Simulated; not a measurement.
System: chalcopyrite CdSnAs2. Method: PBEsol (PAW).

Settings: plane-wave cutoff 520 eV, 8×8×8 k mesh, Fermi–Dirac smearing 0.01 eV, scalar-relativistic PAW data made under PBE.

Properties against volume:

Shape and atoms are relaxed at each volume.

```json
[
 {"V (Å³/atom)": "26.828", "P (GPa)": "2.45", "direct gap at Γ (eV)": "0.110"},
 {"V (Å³/atom)": "27.387", "P (GPa)": "1.15", "direct gap at Γ (eV)": "0.107"},
 {"V (Å³/atom)": "27.946", "P (GPa)": "-0.01", "direct gap at Γ (eV)": "0.104"},
 {"V (Å³/atom)": "28.505", "P (GPa)": "-1.05", "direct gap at Γ (eV)": "0.102"},
 {"V (Å³/atom)": "29.064", "P (GPa)": "-1.97", "direct gap at Γ (eV)": "0.100"}
]
```

At the equilibrium volume, the valence and conduction bands nearly touch at points close to Γ (gap 0.00 eV, with added k points). The values at Γ are therefore band separations at that point, not the band gap.

Note: the relaxation could not lower the start's symmetry, so the cell can be a saddle point above a distorted one.

Spin–orbit coupling is not included; it can split and reorder the bands near Γ on the scale of the separations listed.
